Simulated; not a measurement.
# Cu2As: from a trial structure to a relaxed crystal

All numbers below come from DFT PBE, scalar-relativistic, plane waves, PAW. Cutoff 420 eV, Γ-centred k mesh, Gaussian smearing, no spin polarisation in the final step.

Cu2As was placed on the tetragonal zirconia structure type (P4_2/nmc, No. 137), with As in place of Zr, Cu in place of O, at a guessed volume.

```yaml
crystal:
  lattice:
    - [3.91846, 0.00000, 0.00000]
    - [0.00000, 3.91846, 0.00000]
    - [0.00000, 0.00000, 5.64107]
  atoms:
    - { symbol: Cu, position: [0.00000, 0.50000, 0.20300] }
    - { symbol: Cu, position: [0.00000, 0.50000, 0.70300] }
    - { symbol: Cu, position: [0.50000, 0.00000, 0.29700] }
    - { symbol: Cu, position: [0.50000, 0.00000, 0.79700] }
    - { symbol: As, position: [0.00000, 0.00000, 0.00000] }
    - { symbol: As, position: [0.50000, 0.50000, 0.50000] }
```

Steps on the 4×4×4 mesh (6 atoms). 6 of 6 steps are shown, and the free energy counts from the last. Trial steps that were taken back and renewals of the plane-wave basis can be among the rows.

| step | ΔF (meV/atom) | V (Å³/atom) | P (GPa) | largest force component (eV/Å) |
| --- | --- | --- | --- | --- |
| 1 | 145.3 | 14.44 | 13.69 | 1.266 |
| 2 | 55.9 | 15.24 | 4.54 | 0.744 |
| 3 | 9.4 | 15.60 | 0.35 | 0.259 |
| 4 | 1.1 | 15.63 | -0.36 | 0.007 |
| 5 | 0.9 | 15.60 | -0.21 | 0.007 |
| 6 | 0.0 | 15.60 | -0.13 | 0.007 |

Steps on the 16×16×16 mesh (3 atoms). 4 of 5 steps are shown, and the free energy counts from the last.

| step | ΔF (meV/atom) | V (Å³/atom) | P (GPa) |
| --- | --- | --- | --- |
| 1 | 8.9 | 15.60 | 0.14 |
| 2 | 5.6 | 15.62 | 0.04 |
| 3 | 0.0 | 15.59 | 0.18 |
| 5 | 0.0 | 15.62 | 0.00 |

A final relaxation ran on a 16×16×16 mesh. The relaxed crystal, Fm-3m (No. 225):

```
Cu As
1.0
     0.00000    2.86150    2.86150
     2.86150    0.00000    2.86150
     2.86150    2.86150    0.00000
Cu As
2 1
Cartesian
  4.2923 4.2923 4.2923
  1.4308 1.4308 1.4308
  0.0000 0.0000 0.0000
```

```
Volume per atom          : 15.62 Å³
Density                  : 7.16 g/cm³
Energy over the elements : 0.04 eV/atom
Gap on the 16×16×16 mesh : 0 eV (a metal)
```

Formation energies are uncorrected and refer to the elements' standard structures at the same level.

The final run used a 16×16×16 mesh on its 3-atom cell and 0.10 eV smearing. The k mesh leaves about 4 meV/atom of noise in metals.

Symmetry constrained the relaxation, so the result can be a saddle point.

Cost: 3 runs of about 4.8 core-minutes in all, on AMD EPYC 7R43 (Zen 3) (shared hosts).